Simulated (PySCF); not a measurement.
Species: 2-methylaziridine, C₃H₇N.
Z-matrix (Å and degrees, PBE0-D3(BJ)/def2-SVP geometry), rows numbered from 1:
```
C 
C   1  1.5032
C   2  1.4790  1  120.68
N   2  1.4540  1  120.63  3   -70.51
H   1  1.1022  2  111.01  3    28.49
H   1  1.1014  2  111.26  3   -91.49
H   1  1.1018  2  111.11  3   148.58
H   2  1.0980  1  114.39  3   149.20
H   3  1.0955  2  120.65  4  -103.49
H   3  1.0970  2  117.25  4   109.25
H   4  1.0201  2  110.06  3  -102.64
```

Method: PBE0-D3(BJ)/def2-SVP geometry optimisation, gas phase (PySCF 2.14.0).

Masses are those of the commonest isotopes; rigid-rotor values at the optimised geometry. 

**Question.** What are A, B and C (MHz)?

**Answer.** Ia = 29.72, Ib = 76.93, Ic = 86.37 u·Å²; 505379 MHz·u·Å²/I gives A = 17003, B = 6570, C = 5851 MHz.

**Question.** Classify the top.

**Answer.** An asymmetric top; Ray's κ = -0.871.

**Question.** What does the inertial defect say?

**Answer.** Not planar: Δ = Ic − Ia − Ib = -20.28 u·Å². For a rigid frame Δ = −2 Σ m c², so Σ m c² = 10.14 u·Å² lies off the ab plane: 6.61 from hydrogen and 3.53 from heavier atoms. The atom farthest from that plane is 1.58 Å away.

**Question.** Give the other two planar moments, Paa and Pbb, and the rms extents of the mass along the axes.

**Answer.** Paa = Σ m a² = (Ib + Ic − Ia)/2 = 66.79 and Pbb = Σ m b² = (Ia + Ic − Ib)/2 = 19.58 u·Å². With the mass M = 57.06 u, the rms extents √(P/M) along a, b and c are 1.08, 0.59, 0.42 Å.

**Question.** Which types of transition are allowed, and where do some lines up to J = 3 fall?

**Answer.** The dipole components are |μa| = 1.28 D, |μb| = 0.86 D, |μc| = 0.92 D. Intensities carry the squares of the components, which stand as 1.00 : 0.46 : 0.51 (a : b : c). Some lines, for components of 0.1 D or more:

```tsv
type	branch	J(Ka,Kc)	MHz	lower level (cm⁻¹)
b	Q	2(1,1) ← 2(0,2)	11906	1.242
a	R	1(0,1) ← 0(0,0)	12421	0.000
c	R	1(1,0) ← 0(0,0)	23573	0.000
a	R	2(1,2) ← 1(1,1)	24124	0.762
a	R	2(1,1) ← 1(1,0)	25561	0.786
b	Q	3(2,2) ← 3(1,3)	34555	2.773
a	R	3(2,2) ← 2(2,1)	37263	2.683
a	R	3(2,1) ← 2(2,0)	37406	2.684
b	R	3(1,3) ← 2(0,2)	45916	1.242
c	R	3(1,2) ← 2(0,2)	50224	1.242
b	R	2(2,1) ← 1(1,0)	56862	0.786
c	R	2(2,0) ← 1(1,0)	56898	0.786
b	R	2(2,0) ← 1(1,1)	57616	0.762
b	R	3(3,1) ← 2(2,0)	91214	2.684
```

No PBE0-D3(BJ)/def2-SVP frequencies stand behind this structure, so it isn't proved a minimum. These are rigid-rotor constants of the computed structure; measured ground-state constants (B0) also hold zero-point vibration. A rigid rotor knows nothing of inversion at nitrogen or internal rotation, which can split or shift real lines. Quadrupole hyperfine structure (14N) is left out.

Timing: the PBE0-D3(BJ)/def2-SVP geometry optimisation behind this (11 atoms in its input) took 21 s of wall time on one thread (processor not recorded).
